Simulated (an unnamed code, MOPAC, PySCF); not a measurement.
Constitutional and geometric isomers with formula C5H8. Isolated molecules, 0 K electronic values unless said otherwise. One relaxed conformer stands for each flexible species; it need not be the lowest. Strings in code marks are SMILES.

Quantity: electronic energy of isomers of C5H8 relative to `C=C/C=C/C` (C–C–C–C torsion 180°), in kcal/mol. The restricted reference of `C=C/C=C/C` is unstable towards unrestricted orbitals. Semi-empirical values (MOPAC) are differences of heats of formation.

Level 1: frozen-core CCSD(T)/cc-pVTZ // B3LYP-D3(BJ)/def2-TZVP (unnamed code)
Level 2: PBE-D3(BJ)/def2-TZVP // B3LYP-D3(BJ)/def2-TZVP (PySCF)
Level 3: B3LYP/6-31G* // B3LYP-D3(BJ)/def2-TZVP (PySCF)
Level 4: PM3 // B3LYP-D3(BJ)/def2-TZVP (MOPAC)

| species | level 1 | level 2 | level 3 | level 4 |
|---|---|---|---|---|
| `C#CC(C)C` | ___ | ___ | 19.5 | 9.98 |
| `C[C@]12C[C@H]1C2` | 26.5 | 23.2 | 27.3 | 41.6 |
| `C#CCCC` | 15.8 | ___ | 19.6 | 9.68 |

Task: What belongs in the gaps?

Result: 
- `C#CC(C)C`, level 1: 14.9
- `C#CC(C)C`, level 2: 19.3
- `C#CCCC`, level 2: 19.7
